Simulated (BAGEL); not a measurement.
# C4H4O2 (diketene): HF/3-21G (density fitting with cc-pvqz-jkfit)

What is the vertical singlet–triplet gap of C4H4O2 (diketene) at HF/3-21G (density fitting with cc-pvqz-jkfit)? 

The results are computed with BAGEL 1.2.2.

5 further runs of the same task are left out: 1 that didn't finish, 4 set aside as unsound or not needed. Runs told in other sessions of the task aren't counted.

## Step 1: The structure to begin with

The species is C4H4O2 (10 atoms), meant as a singlet with charge 0. SMILES: `C=C1CC(=O)O1`. Geometry: relaxed at PBE0-D4/def2-TZVP.

Bond lengths: C1–C2 1.315 Å, C2–C3 1.499 Å, C3–C4 1.519 Å, C4–O5 1.179 Å, C2–O6 1.400 Å, C4–O6 1.385 Å, C1–H7 1.081 Å, C1–H8 1.082 Å, C3–H9 1.090 Å, C3–H10 1.090 Å. Some angles: C1–C2–C3 140.0°, C1–C2–O6 126.9°, C3–C2–O6 93.1°, C2–C3–C4 82.7°, C3–C4–O5 139.6°, C3–C4–O6 92.8°, O5–C4–O6 127.6°, C2–O6–C4 91.4°, C2–C1–H7 119.9°, C2–C1–H8 121.0°.

## Step 2: The energy at HF/3-21G (density fitting with cc-pvqz-jkfit)

Input file calc.json:

```json
{ "bagel": [

{
  "title": "molecule",
  "basis": "3-21g",
  "df_basis": "cc-pvqz-jkfit",
  "angstrom": true,
  "geometry": [
    { "atom": "C", "xyz": [   -0.423440,   -1.698760,    0.331040 ] },
    { "atom": "C", "xyz": [   -0.251690,   -0.429010,    0.037440 ] },
    { "atom": "C", "xyz": [    0.810580,    0.627660,    0.086270 ] },
    { "atom": "C", "xyz": [   -0.293510,    1.489720,   -0.502350 ] },
    { "atom": "O", "xyz": [   -0.471460,    2.597690,   -0.863070 ] },
    { "atom": "O", "xyz": [   -1.202150,    0.444380,   -0.505290 ] },
    { "atom": "H", "xyz": [    0.393710,   -2.270090,    0.748410 ] },
    { "atom": "H", "xyz": [   -1.373830,   -2.186920,    0.161940 ] },
    { "atom": "H", "xyz": [    1.143130,    0.938730,    1.076680 ] },
    { "atom": "H", "xyz": [    1.668670,    0.486610,   -0.571060 ] }
  ]
},
{
  "title": "hf"
},
{
  "title": "print",
  "file": "orbitals.molden",
  "orbitals": true
}

]}
```

Run with:

```bash
BAGEL_NUM_THREADS=1 BAGEL calc.json > calc.out
```

Output:

```text
* using 1 threads per process

  ===============================================================
  ===============================================================

  *** Geometry ***

  { "atom" : "C", "xyz" : [     -0.800186,     -3.210191,      0.625575 ] },
  { "atom" : "C", "xyz" : [     -0.475625,     -0.810711,      0.070751 ] },
  { "atom" : "C", "xyz" : [      1.531774,      1.186105,      0.163027 ] },
  { "atom" : "C", "xyz" : [     -0.554654,      2.815163,     -0.949304 ] },
  { "atom" : "O", "xyz" : [     -0.890930,      4.908923,     -1.630966 ] },
  { "atom" : "O", "xyz" : [     -2.271734,      0.839756,     -0.954860 ] },
  { "atom" : "H", "xyz" : [      0.744004,     -4.289848,      1.414290 ] },
  { "atom" : "H", "xyz" : [     -2.596162,     -4.132680,      0.306022 ] },
  { "atom" : "H", "xyz" : [      2.160203,      1.773943,      2.034630 ] },
  { "atom" : "H", "xyz" : [      3.153329,      0.919560,     -1.079147 ] },

  Number of auxiliary basis functions:      840

  Since a DF basis is specified, we compute 2- and 3-index integrals:
    o Being stored without compression. Storage requirement is 0.026 GB

  Number of basis functions:       62
  Number of electrons      :       44

    * METHOD: MOLECULE                             0.71

  *** RHF ***

  === Nuclear Repulsion ===
   218.7151346041

      * DIIS with orbital gradients will be used.

  === RHF iteration (3-21g) ===
      0       -301.57217156          0.02497246           0.12
      1       -301.68931702          0.01879286           0.12
      2       -301.77342333          0.00232988           0.11
      3       -301.77592644          0.00123396           0.12
      4       -301.77649236          0.00032324           0.12
      5       -301.77660365          0.00016092           0.12
      6       -301.77662585          0.00006210           0.12
      7       -301.77663015          0.00001748           0.12
      8       -301.77663029          0.00001011           0.12
      9       -301.77663032          0.00000291           0.12
     10       -301.77663033          0.00000145           0.12
     11       -301.77663033          0.00000055           0.12
     12       -301.77663033          0.00000024           0.12
     13       -301.77663033          0.00000008           0.12
     14       -301.77663033          0.00000004           0.12
     15       -301.77663033          0.00000002           0.12
     16       -301.77663033          0.00000001           0.12
    * SCF iteration converged.

    * Permanent dipole moment:
           (   -1.183998,     1.021434,    -0.657842) a.u.

    * METHOD: HF                                   2.24

    * METHOD: PRINT                                0.01

  ===============================================================
```

Run time: 3.3 s. Hardware: 1 thread of Arm Neoverse V2, shared host; peak memory 0.14 GiB.

## Step 3: The triplet, same level

Input file input.json:

```json
{ "bagel" : [

{
  "title" : "molecule",
  "basis" : "3-21g",
  "df_basis" : "cc-pvqz-jkfit",
  "angstrom" : true,
  "geometry" : [
    { "atom" : "C", "xyz" : [      -0.423440,      -1.698760,       0.331040 ] },
    { "atom" : "C", "xyz" : [      -0.251690,      -0.429010,       0.037440 ] },
    { "atom" : "C", "xyz" : [       0.810580,       0.627660,       0.086270 ] },
    { "atom" : "C", "xyz" : [      -0.293510,       1.489720,      -0.502350 ] },
    { "atom" : "O", "xyz" : [      -0.471460,       2.597690,      -0.863070 ] },
    { "atom" : "O", "xyz" : [      -1.202150,       0.444380,      -0.505290 ] },
    { "atom" : "H", "xyz" : [       0.393710,      -2.270090,       0.748410 ] },
    { "atom" : "H", "xyz" : [      -1.373830,      -2.186920,       0.161940 ] },
    { "atom" : "H", "xyz" : [       1.143130,       0.938730,       1.076680 ] },
    { "atom" : "H", "xyz" : [       1.668670,       0.486610,      -0.571060 ] }
  ]
},

{
  "title" : "uhf",
  "nopen" : 2
},

{
  "title" : "print",
  "file" : "orbitals.molden",
  "orbitals" : true
}

]}
```

Run with:

```bash
BAGEL_NUM_THREADS=1 BAGEL input.json > input.out
```

Output:

```text
* using 1 threads per process

  ===============================================================
  ===============================================================

  *** Geometry ***

  { "atom" : "C", "xyz" : [     -0.800186,     -3.210191,      0.625575 ] },
  { "atom" : "C", "xyz" : [     -0.475625,     -0.810711,      0.070751 ] },
  { "atom" : "C", "xyz" : [      1.531774,      1.186105,      0.163027 ] },
  { "atom" : "C", "xyz" : [     -0.554654,      2.815163,     -0.949304 ] },
  { "atom" : "O", "xyz" : [     -0.890930,      4.908923,     -1.630966 ] },
  { "atom" : "O", "xyz" : [     -2.271734,      0.839756,     -0.954860 ] },
  { "atom" : "H", "xyz" : [      0.744004,     -4.289848,      1.414290 ] },
  { "atom" : "H", "xyz" : [     -2.596162,     -4.132680,      0.306022 ] },
  { "atom" : "H", "xyz" : [      2.160203,      1.773943,      2.034630 ] },
  { "atom" : "H", "xyz" : [      3.153329,      0.919560,     -1.079147 ] },

  Number of auxiliary basis functions:      840

  Since a DF basis is specified, we compute 2- and 3-index integrals:
    o Being stored without compression. Storage requirement is 0.026 GB

  Number of basis functions:       62
  Number of electrons      :       44

    * METHOD: MOLECULE                             0.68

  *** Open-shell HF ***

  === Nuclear Repulsion ===
   218.7151346041

      * DIIS with orbital gradients will be used.

  === UHF iteration (3-21g) ===
      0       -301.28961782          0.04891008           0.23
      1       -301.18568643          0.06523865           0.22
      2       -301.19665715          0.06278642           0.22
      3       -301.55527399          0.00445026           0.22
      4       -301.57908365          0.00521568           0.22
      5       -301.59887830          0.00537739           0.22
      6       -301.60980167          0.00503596           0.21
      7       -301.63734793          0.00232260           0.22
      8       -301.63706313          0.00127853           0.22
      9       -301.63790248          0.00117886           0.22
     10       -301.63857594          0.00030659           0.22
     11       -301.63865898          0.00019352           0.22
     12       -301.63869388          0.00007264           0.22
     13       -301.63874632          0.00002988           0.22
     14       -301.63877688          0.00002189           0.22
     15       -301.63879181          0.00001968           0.22
     16       -301.63882472          0.00001563           0.21
     17       -301.63885709          0.00000742           0.22
     18       -301.63886188          0.00000414           0.21
     19       -301.63886318          0.00000317           0.20
     20       -301.63886334          0.00000136           0.21
     21       -301.63886340          0.00000087           0.22
     22       -301.63886344          0.00000040           0.23
     23       -301.63886344          0.00000024           0.21
     24       -301.63886345          0.00000012           0.22
     25       -301.63886345          0.00000008           0.22
     26       -301.63886345          0.00000006           0.22
     27       -301.63886345          0.00000005           0.21
     28       -301.63886345          0.00000004           0.22
     29       -301.63886345          0.00000003           0.21
     30       -301.63886345          0.00000002           0.21
     31       -301.63886345          0.00000001           0.22
     32       -301.63886345          0.00000001           0.22
    * SCF iteration converged.

    * S^2 (UHF) is 2.0224

    * Permanent dipole moment:
           (   -1.046266,     1.189337,    -0.659982) a.u.

    * METHOD: UHF                                  7.40

    * METHOD: PRINT                                0.01

  ===============================================================
```

Wall time 8.4 s (1 thread of Arm Neoverse V2, shared host); peak memory 0.14 GiB.

## Step 4: Outcome

At HF/3-21G (density fitting with cc-pvqz-jkfit):

| quantity | value |
| --- | --- |
| singlet: total energy | -301.77663 Eh |
| singlet: dipole moment | 4.31 D |
| singlet: HOMO energy | -10.14 eV |
| singlet: LUMO energy | 4.36 eV |
| singlet: HOMO–LUMO gap | 14.50 eV |
| triplet: total energy | -301.63886 Eh |
| triplet: dipole moment | 4.36 D |
| triplet: ⟨S²⟩ | 2.022 |
| vertical energy of the triplet above the singlet | 3.749 eV |

**Reading.** At this shape the triplet lies 3.75 eV (86 kcal/mol) above the singlet.
